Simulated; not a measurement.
Input file:

```yaml
crystal:
  periodic: [false, false, false]
  atoms:
    - {symbol: B, position_ang: [0.000000, 0.000000, 0.034809]}
    - {symbol: B, position_ang: [0.000000, 0.000000, -1.485618]}
    - {symbol: H, position_ang: [0.000000, 0.000000, 1.450809]}
basis:
  gaussian: {orbitals: 6-31G}
magnetization: {spin_polarized: true, initial_magnetization: 3}
hamiltonian: {xc: {name: PBE}}
output: {orbitals: {seedname: orbitals}}
```

```sh
$ dft run in.yaml --threads 1 --pin off --events-out ev --progress --plain --max-ram 2393MiB
```

Question: Roughly how long does this take on 1 thread of Intel Xeon, shared host, and how much host memory?

Answer: 0.46 s wall and 0.14 GiB.

```
284 factors; integrals over basis functions are off by at most 2.5e-4 eV
mean field evaluation 1: about -1359.4196 eV, gradient 8.2e0 eV
mean field evaluation 2: about -1359.1569 eV, gradient 1.0e1 eV
mean field evaluation 4: about -1360.0222 eV, gradient 5.8e-1 eV
mean field evaluation 8: about -1360.0214 eV, gradient 4.0e-3 eV
mean field -1360.02143727 eV, -49.9798659639 hartree, gradient 1.3e-5 eV, S^2 3.753746; 0 other end points of the search recorded, 0 dependent functions left out
reference -1360.02146720 eV, -49.9798670640 hartree; 7, 4 occupied and 13, 16 virtual orbitals, 284 factors
Total energy: -1360.02146720 eV, -49.9798670640 hartree
```
